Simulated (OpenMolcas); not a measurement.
# One shape, several levels: BH3 (borane)

Wanted: a comparison of 6 runs (HF/STO-3G, HF/3-21G, M06-2X/def2-TZVPPD, SVWN5/def2-TZVPPD, r2SCAN/def2-TZVPPD, MP2/def2-TZVPPD) of BH3 (borane). 

Program for the calculation: OpenMolcas 26.06.

### Step 1. Starting point

BH3: 4 atoms, total charge 0, spin state singlet. As SMILES, `B`. Geometry: relaxed at PBE0-D4/def2-TZVP.

Bond lengths: B1–H2 1.193 Å, B1–H3 1.193 Å, B1–H4 1.193 Å. Angles: H2–B1–H3 120.0°, H2–B1–H4 120.0°, H3–B1–H4 120.0°.

### Step 2. Energy and gradient at HF/STO-3G (run 1)

The input, mol.xyz:

```xyz
4

B      0.013900    -0.015100    -0.005100
H      0.982200     0.381700     0.568800
H     -0.276200    -1.171800     0.043000
H     -0.664400     0.744900    -0.626900
```

The input, job.inp:

```
>>> EXPORT MOLCAS_PRINT=2

&GATEWAY
 BASLIB = $CurrDir
 COORD = mol.xyz
 BASIS = STO-3G
 GROUP = NoSym

&SEWARD

&SCF
 THRESHOLDS = 1e-10 1e-07 1e-07 1e-05
 PRORBITALS = 1 2

&ALASKA
```

The basis set STO-3G is read from a file made from the Basis Set Exchange's data (not shown).

Run with:

```sh
$ export MOLCAS_MEM=1860
$ pymolcas job.inp > job.log
```

What it wrote:

```text
--- Start Module: gateway ---
[...]
--- Stop Module: gateway /rc=_RC_ALL_IS_WELL_ ---
[...]
      Basis functions            8
[...]
--- Start Module: scf ---
[...]
       Convergence after   7 Iterations
[...]
::    Total SCF energy                                -26.0685875606
[...]
      Total spin, S                                     0.0000000000
[...]
      Total electronic charge=    8.000000
      Total            charge=   -0.000000
[...]
      Dipole Moment (debye):
      Origin of the operator (angstrom)=    0.0139   -0.0151   -0.0051
                   X=  1.1575E-04               Y= -8.8140E-05               Z= -1.9337E-04           Total=  2.4199E-04
      Quadrupole Moment (debye*angstrom):
[...]
--- Stop Module: scf /rc=_RC_ALL_IS_WELL_ ---
--- Start Module: alaska ---
[...]
 *              Molecular gradients               *
 **************************************************
  Irreducible representation: a
 ------------------------------------------------------------------------------------------
                              X                       Y                       Z
 ------------------------------------------------------------------------------------------
  B1                8.99570999765814E-07    6.98379003165588E-07   -3.17872915223111E-05
  H2                1.76526506152730E-02    7.24453681530757E-03    1.04692547260681E-02
  H3               -5.29659358121598E-03   -2.10960162037888E-02    8.82359971155156E-04
  H4               -1.23569566050571E-02    1.38507810094777E-02   -1.13198274057003E-02
 ------------------------------------------------------------------------------------------
--- Stop Module: alaska /rc=_RC_ALL_IS_WELL_ ---
[...]
```

Run time: 1.8 s. Hardware: 1 thread of Arm Neoverse V1, shared host; peak memory 0.37 GiB.

### Step 3. Energy and forces at HF/3-21G (run 2)

The input, struct.xyz:

```xyz
4

B      0.013900    -0.015100    -0.005100
H      0.982200     0.381700     0.568800
H     -0.276200    -1.171800     0.043000
H     -0.664400     0.744900    -0.626900
```

The input, mol.inp:

```
* BH3 Hartree-Fock

&gateway
 baslib = $CurrDir
 coord = struct.xyz
 basis = 3-21G
 group = NoSym

&seward

&scf
 thresholds = 1e-10 1e-07 1e-07 1e-05
 prorbitals = 1 1

&alaska
```

The basis set 3-21G is read from a file made from the Basis Set Exchange's data (not shown).

Run with:

```sh
$ export MOLCAS_MEM=1860
$ pymolcas mol.inp > mol.log
```

What it wrote:

```text
--- Start Module: gateway ---
[...]
--- Stop Module: gateway /rc=_RC_ALL_IS_WELL_ ---
[...]
      Basis functions           15
[...]
--- Start Module: scf ---
[...]
       Convergence after   8 Iterations
[...]
::    Total SCF energy                                -26.2372526980
[...]
      Total spin, S                                     0.0000000000
[...]
      Total electronic charge=    8.000000
      Total            charge=   -0.000000
[...]
      Dipole Moment (debye):
      Origin of the operator (angstrom)=    0.0139   -0.0151   -0.0051
                   X=  8.9961E-05               Y= -4.9723E-05               Z= -2.0275E-04           Total=  2.2731E-04
      Quadrupole Moment (debye*angstrom):
[...]
--- Stop Module: scf /rc=_RC_ALL_IS_WELL_ ---
--- Start Module: alaska ---
[...]
 *              Molecular gradients               *
 **************************************************
  Irreducible representation: a
 ------------------------------------------------------------------------------------------
                              X                       Y                       Z
 ------------------------------------------------------------------------------------------
  B1                6.18525019069587E-07    2.17276328890901E-06   -2.44041706706078E-05
  H2                2.40518741517026E-03    9.94661528781915E-04    1.43149318122426E-03
  H3               -7.27718266006872E-04   -2.88124679599089E-03    1.24228236316658E-04
  H4               -1.67808767418154E-03    1.88441250391935E-03   -1.53131724687028E-03
 ------------------------------------------------------------------------------------------
--- Stop Module: alaska /rc=_RC_ALL_IS_WELL_ ---
[...]
```

Wall time 1.8 s (1 thread of Arm Neoverse V1, shared host); peak memory 0.37 GiB.

### Step 4. Energy and gradient at M06-2X/def2-TZVPPD (run 3)

The input, run.input:

```
&GATEWAY
  BasLib=$CurrDir
  Coord
  4
  bohr
  B      0.02626719    -0.02853486    -0.00963760
  H      1.85608900     0.72130846     1.07487622
  H     -0.52194236    -2.21438107     0.08125822
  H     -1.25553404     1.40765699    -1.18466931
  Basis=def2-TZVPPD
  Group=NoSym

&SEWARD
  GridInput
  Grid=UltraFine
  End of Grid

&SCF
  KSDFT=M062X
  Thresholds=1e-10 1e-07 1e-07 1e-05
  PrOrbitals=1

&ALASKA
```

The basis set def2-TZVPPD is read from a file made from the Basis Set Exchange's data (not shown).

Run with:

```sh
$ export MOLCAS_MEM=1860
$ pymolcas run.input > run.log
```

What it wrote:

```text
--- Start Module: gateway ---
[...]
--- Stop Module: gateway /rc=_RC_ALL_IS_WELL_ ---
[...]
      Basis functions           88
[...]
--- Start Module: scf ---
[...]
       Convergence after   8 Iterations
[...]
::    Total KS-DFT energy                             -26.5959222286
[...]
      Total spin, S                                     0.0000000000
[...]
      Total electronic charge=    8.000000
      Total            charge=   -0.000000
[...]
      Dipole Moment (debye):
      Origin of the operator (angstrom)=    0.0139   -0.0151   -0.0051
                   X=  6.2738E-05               Y= -1.1999E-05               Z= -1.5553E-04           Total=  1.6814E-04
      Quadrupole Moment (debye*angstrom):
[...]
--- Stop Module: scf /rc=_RC_ALL_IS_WELL_ ---
[...]
--- Start Module: alaska ---
[...]
 *              Molecular gradients               *
 **************************************************
  Irreducible representation: a
 ------------------------------------------------------------------------------------------
                              X                       Y                       Z
 ------------------------------------------------------------------------------------------
  B1               -2.35904784686965E-06    2.02348934355726E-05   -2.87027175702162E-05
  H2                2.79304818441761E-03    1.14955948001971E-03    1.66167357838010E-03
  H3               -8.40810989931773E-04   -3.35670870227278E-03    1.47631445639410E-04
  H4               -1.94987814663905E-03    2.18691432881890E-03   -1.78060230645138E-03
 ------------------------------------------------------------------------------------------
--- Stop Module: alaska /rc=_RC_ALL_IS_WELL_ ---
[...]
```

It took 21 s on 1 thread of Arm Neoverse V1, shared host; peak memory 0.48 GiB.

Runs 4 to 5 aren't shown in full; the table further down has their settings and results.

### Step 5. A single-point energy at MP2/def2-TZVPPD (run 6)

The input, mol.input:

```
* BH3 MP2

&gateway
 baslib = $CurrDir
 coord
 4
 angstrom
 B        0.013900      -0.015100      -0.005100
 H        0.982200       0.381700       0.568800
 H       -0.276200      -1.171800       0.043000
 H       -0.664400       0.744900      -0.626900
 basis = def2-TZVPPD
 group = NoSym

&seward

&scf
 thresholds = 1e-10 1e-07 1e-07 1e-05
 prorbitals = 1 2

&mbpt2
 frozen = 1
```

The basis set def2-TZVPPD is read from a file made from the Basis Set Exchange's data (not shown).

Run with:

```sh
$ export MOLCAS_MEM=1860
$ pymolcas mol.input > mol.log
```

What it wrote:

```text
--- Start Module: gateway ---
[...]
--- Stop Module: gateway /rc=_RC_ALL_IS_WELL_ ---
[...]
      Basis functions           88
[...]
--- Start Module: scf ---
[...]
       Convergence after   9 Iterations
[...]
::    Total SCF energy                                -26.4006558838
[...]
      Total spin, S                                     0.0000000000
[...]
      Total electronic charge=    8.000000
      Total            charge=   -0.000000
[...]
      Dipole Moment (debye):
      Origin of the operator (angstrom)=    0.0139   -0.0151   -0.0051
                   X=  6.6015E-05               Y= -3.5615E-05               Z= -1.7428E-04           Total=  1.8974E-04
      Quadrupole Moment (debye*angstrom):
[...]
--- Stop Module: scf /rc=_RC_ALL_IS_WELL_ ---
[...]
--- Start Module: mbpt2 ---
[...]
WARNING!
Default frozen orbitals as non valence orbitals is overwritten by user input.
Default values:   1
[...]
       Reference weight ( Cref**2 )         =        0.96153
::    Total MBPT2 energy                              -26.5141872811
[...]
      Total MBPT2 calculations                           0.18      0.21
--- Stop Module: mbpt2 /rc=_RC_ALL_IS_WELL_ ---
[...]
```

It took 5.4 s on 1 thread of Arm Neoverse V1, shared host; peak memory 0.48 GiB.

### Step 6. Overview of the runs

| run | level | integration grid | task | energy (Eh) | dipole moment (D) of the reference | HOMO energy (eV) | LUMO energy (eV) | wall time |
| --- | --- | --- | --- | --- | --- | --- | --- | --- |
| 1 | HF/STO-3G | – | gradient | -26.068588 | 0.00 | -12.56 | 6.52 | 1.8 s |
| 2 | HF/3-21G | – | gradient | -26.237253 | 0.00 | -13.57 | 2.09 | 1.8 s |
| 3 | M06-2X/def2-TZVPPD | UltraFine | gradient | -26.595922 | 0.00 | -11.25 | -1.03 | 21 s |
| 4 | SVWN5/def2-TZVPPD | UltraFine | gradient | -26.273728 | 0.00 | -8.48 | -3.37 | 13 s |
| 5 | r2SCAN/def2-TZVPPD | UltraFine | gradient | -26.586379 | 0.00 | -8.82 | -2.55 | 22 s |
| 6 | MP2/def2-TZVPPD | – | energy | -26.514187 | 0.00 | -13.55 | 1.31 | 5.4 s |

### Step 7. Results

| quantity | value |
| --- | --- |
| run 6: total energy | -26.51419 Eh |
| run 6: dipole moment (mean-field density) | 0.00 D |
| run 6: HOMO energy (Hartree–Fock orbitals) | -13.55 eV |
| run 6: LUMO energy (Hartree–Fock orbitals) | 1.31 eV |
| run 6: HOMO–LUMO gap (Hartree–Fock orbitals) | 14.85 eV |
| run 6: correlation energy (1 core orbital frozen) | -113.5 mEh |

In words: Over runs 1, 2, 3, 4, 5 the HOMO–LUMO gap runs from 5.10 eV (SVWN5/def2-TZVPPD) to 19.08 eV (HF/STO-3G). The two ends differ in method and basis. Totals of different functionals can't be ranked against each other. In run 1 the basis is minimal, so the values are rough. All runs together took 64 s, the longest 22 s.
